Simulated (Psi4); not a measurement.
**C4H8O (ethyl vinyl ether) at B3LYP/cc-pVDZ**

What is the energy change on altering one bond length of C4H8O (ethyl vinyl ether) at B3LYP/cc-pVDZ? 

The results are computed with Psi4 1.11.

### 1 Starting point

C4H8O has 13 atoms, charge 0, and is taken as a singlet. As SMILES, `C=COCC`. The shape is that of a PBE0-D4/def2-TZVP optimisation. This is one conformer, not always the lowest.

Bond lengths: C1–C2 1.330 Å, C2–O3 1.343 Å, O3–C4 1.415 Å, C4–C5 1.506 Å, C1–H6 1.081 Å, C1–H7 1.081 Å, C2–H8 1.085 Å, C4–H9 1.098 Å, C4–H10 1.097 Å, C5–H11 1.091 Å, C5–H12 1.092 Å, C5–H13 1.092 Å. Some angles: C1–C2–O3 128.2°, C2–O3–C4 116.8°, O3–C4–C5 108.2°, C1–C2–H8 121.6°, O3–C2–H8 110.2°, C2–C1–H6 118.6°, C2–C1–H7 123.6°, O3–C4–H9 109.3°, O3–C4–H10 109.3°, C5–C4–H9 111.2°.

### 2 A single-point energy at B3LYP/cc-pVDZ

job.py reads:

```python
import psi4

psi4.set_memory(1600000000)
psi4.set_num_threads(1)
psi4.set_output_file('c4h8o.out', False)

m = psi4.geometry("""
0 1
C     -1.483900    -0.016700     1.648800
C     -0.811000    -1.000500     1.057900
O      0.079700    -0.912700     0.056400
C      0.349000     0.382600    -0.445700
C      1.365300     0.257100    -1.549500
H     -2.168100    -0.264800     2.447900
H     -1.385600     1.024600     1.375300
H     -0.934800    -2.035500     1.359300
H     -0.583600     0.829500    -0.813200
H      0.723000     1.016100     0.368600
H      2.290500    -0.184700    -1.175100
H      0.984800    -0.372200    -2.356100
H      1.595100     1.242500    -1.959900
units angstrom
symmetry c1
""")

psi4.set_options({
    'basis': 'cc-pVDZ',
    'reference': 'rks',
    'puream': True,
    'e_convergence': 1e-09,
    'd_convergence': 1e-08,
    'scf_type': 'pk',
    'dft_radial_points': 99,
    'dft_spherical_points': 590,
})

E = psi4.energy('b3lyp', molecule=m)
print(f'b3lyp energy: {E:.10f} Eh')
```

Command:

```console
$ python job.py
```

c4h8o.out:

```text
[...]
  Running in c1 symmetry.
[...]
  Nuclear repulsion =  177.646947595350582
[...]
  Multiplicity = 1
[...]
  Nalpha       = 20
  Nbeta        = 20
[...]
    Number of basis functions: 110
[...]
   @RKS iter   1:  -232.05034822192511   -2.36967e-01   7.67519e-03 DIIS/ADIIS
[...]
   @RKS iter  12:  -232.44276554656386   -8.98126e-12   4.03724e-09 DIIS
[...]
    Orbital Energies [Eh]
    ---------------------
    Doubly Occupied:
       1A    -19.167746     2A    -10.238432     3A    -10.235126
       4A    -10.184003     5A    -10.164579     6A     -1.071469
       7A     -0.784514     8A     -0.734032     9A     -0.647261
      10A     -0.564531    11A     -0.507409    12A     -0.484863
      13A     -0.470613    14A     -0.401784    15A     -0.391497
      16A     -0.391325    17A     -0.370112    18A     -0.332905
      19A     -0.331196    20A     -0.228666
[...]
  @RKS Final Energy:  -232.44276554656386
   => Energetics <=
    Nuclear Repulsion Energy =            177.6469475953505821
    One-Electron Energy =                -665.4060821980472156
    Two-Electron Energy =                 282.2670826756513520
    DFT Exchange-Correlation Energy =     -26.9507136195185453
    Empirical Dispersion Energy =           0.0000000000000000
    VV10 Nonlocal Energy =                  0.0000000000000000
    Total Energy =                       -232.4427655465638338
[...]
 Multipole Moments:
 ------------------------------------------------------------------------------------
     Multipole            Electronic (a.u.)      Nuclear  (a.u.)        Total (a.u.)
 ------------------------------------------------------------------------------------
 L = 1.  Multiply by 2.5417464519 to convert [e a0] to [Debye]
 Dipole X            :         -0.9104939            1.0272151            0.1167212
 Dipole Y            :         -2.7359232            3.0330064            0.2970832
 Dipole Z            :          1.4346627           -1.6099315           -0.1752689
 Magnitude           :                                                    0.3641448
[...]
```

On the terminal:

```text
b3lyp energy: -232.4427655466 Eh
```

Wall time 25 s (1 thread of AMD EPYC 9R45 (Zen 5), shared host); peak memory 0.59 GiB.

### 3 The distorted shape: energy and gradient at B3LYP/cc-pVDZ

c4h8o.in reads:

```
memory 1.6 GB

molecule molecule1 {
  0 1
  C     -1.498648    -0.172932     1.689835
  C     -0.825748    -1.156732     1.098935
  O      0.064952    -1.068932     0.097435
  C      0.334252     0.226368    -0.404665
  C      1.350552     0.100868    -1.508465
  H     -2.182848    -0.421032     2.488935
  H     -1.385600     1.024600     1.375300
  H     -0.949548    -2.191732     1.400335
  H     -0.598348     0.673268    -0.772165
  H      0.708252     0.859868     0.409635
  H      2.275752    -0.340932    -1.134065
  H      0.970052    -0.528432    -2.315065
  H      1.580352     1.086268    -1.918865
  symmetry c1
  no_reorient
  no_com
}

set basis cc-pVDZ
set puream true
set e_convergence 1e-09
set d_convergence 1e-08
set scf_type pk
set dft_radial_points 99
set dft_spherical_points 590

E, wfn = gradient("b3lyp", return_wfn=True)
print_variables()
```

Command:

```console
$ psi4 c4h8o.in c4h8o.out -n 1
```

c4h8o.out, cut to the lines that bear on the results:

```text
[...]
  Running in c1 symmetry.
[...]
  Nuclear repulsion =  177.102022109636152
[...]
  Multiplicity = 1
[...]
  Nalpha       = 20
  Nbeta        = 20
[...]
    Number of basis functions: 110
[...]
   @RKS iter   1:  -232.04148108337864   -2.71206e-01   7.60487e-03 DIIS/ADIIS
[...]
   @RKS iter  12:  -232.43113766222896   -4.63274e-12   3.65977e-09 DIIS
[...]
    Orbital Energies [Eh]
    ---------------------
    Doubly Occupied:
       1A    -19.167999     2A    -10.237811     3A    -10.236794
       4A    -10.183611     5A    -10.179121     6A     -1.071683
       7A     -0.784228     8A     -0.731569     9A     -0.645559
      10A     -0.561580    11A     -0.500888    12A     -0.484502
      13A     -0.467445    14A     -0.397210    15A     -0.391471
      16A     -0.390669    17A     -0.362285    18A     -0.331179
      19A     -0.331093    20A     -0.229391
[...]
  @RKS Final Energy:  -232.43113766222896
   => Energetics <=
    Nuclear Repulsion Energy =            177.1020221096361524
    One-Electron Energy =                -664.3536559434041919
    Two-Electron Energy =                 281.7300287612998204
    DFT Exchange-Correlation Energy =     -26.9095325897607331
    Empirical Dispersion Energy =           0.0000000000000000
    VV10 Nonlocal Energy =                  0.0000000000000000
    Total Energy =                       -232.4311376622289629
[...]
 Multipole Moments:
[...]
  -Total Gradient:
     Atom            X                  Y                   Z
    ------   -----------------  -----------------  -----------------
       1       -0.002264907356    -0.070518604520     0.013626966231
       2       -0.001333241620    -0.000445341315     0.001491434266
       3       -0.005587847337     0.007412517764     0.005018337216
       4       -0.001357983382    -0.001528825986     0.001866466464
       5        0.000130705642    -0.000285212525    -0.000097921720
       6        0.004860489176    -0.001578069042    -0.005111615033
       7        0.007032663637     0.066839469319    -0.018345057826
       8        0.001081574480     0.005978187144    -0.002119278537
       9        0.004509482745    -0.002979024409     0.001941673189
      10       -0.001874498125    -0.003907386628    -0.003850922976
      11       -0.005596262290     0.002797022068    -0.001943155862
      12        0.001967857544     0.003864395475     0.004885986154
[...]
```

Run time: 33 s. Hardware: 1 thread of AMD EPYC 9R45 (Zen 5), shared host; peak memory 0.59 GiB.

### 4 Results

Level: B3LYP/cc-pVDZ.

| quantity | value |
| --- | --- |
| first shape: total energy | -232.44277 Eh |
| first shape: dipole moment | 0.93 D |
| first shape: HOMO energy | -6.22 eV |
| first shape: LUMO energy | 1.08 eV |
| first shape: HOMO–LUMO gap | 7.31 eV |
| distorted shape: total energy | -232.43114 Eh |
| distorted shape: dipole moment | 0.85 D |
| distorted shape: HOMO energy | -6.24 eV |
| distorted shape: LUMO energy | 1.08 eV |
| distorted shape: HOMO–LUMO gap | 7.32 eV |
| distorted shape: largest force on an atom | 3.695 eV/Å |
| energy change with the C1–H7 bond stretched from 1.081 to 1.243 Å | 0.316 eV |

What this shows: With the C1–H7 bond stretched from 1.081 to 1.243 Å the energy rises by 0.32 eV (30.5 kJ/mol). The first shape isn't relaxed at this level, so the change isn't measured from a minimum.
